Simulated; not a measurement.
Species: HO, SMILES `[OH+]` (charge 1, multiplicity 1).

### Question
Give a relaxed geometry from B3LYP-D3(BJ)/def2-TZVP.

### Answer
The relaxed geometry of the closed-shell singlet, an excited state of OH⁺ (the ground state is the triplet, X ³Σ⁻).
Z-matrix (Å, degrees):
```
O
H 1 1.0414
```
